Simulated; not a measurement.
Spin states of SiCl4, started from a rough parent molecule geometry. Each multiplicity (1, 3) was relaxed separately from this start (or a copy with other small noise):

```xyz
5

Cl    -1.2296    -1.1649    -1.1115
Si     0.0188    -0.0073    -0.0015
Cl    -0.7764     1.8554     0.0612
Cl     0.1447    -0.7311     1.8785
Cl     1.8424     0.0479    -0.8268
```

Charge 0. Energies are electronic, without zero-point terms. Runs at multiplicity 5 are not shown (unconverged, doubtful or too high), so this orders the listed states alone. The multiplicity alone is fixed; the spatial state is the one that the search reached.

Results with PBE0/def2-TZVP (unrestricted):

```json
[
 {"state": "singlet", "ΔE (kcal/mol)": "0.0", "<S²>": "0.00", "point group": "Td", "bonding": "same bonds, tetrahedral", "Hessian": "minimum"},
 {"state": "triplet", "ΔE (kcal/mol)": "102.7", "<S²>": "2.01", "point group": "C1", "bonding": "unit of Cl3Si + Cl held by a long Cl···Cl bond of 2.67 Å, Cl[Si](Cl)Cl.[Cl]", "Hessian": "minimum"}
]
```

- singlet: distances Si2–Cl1 2.022 Å, Si2–Cl3 2.022 Å, Si2–Cl4 2.022 Å, Si2–Cl5 2.022 Å; angles at Si2 109, 109, 109, 109, 109, 110°.
- triplet: distances Si2–Cl1 2.039 Å, Si2–Cl3 2.053 Å, Si2–Cl5 2.104 Å; angles at Si2 105, 108, 109°.

triplet: Which piece holds the spin is not read from the run.
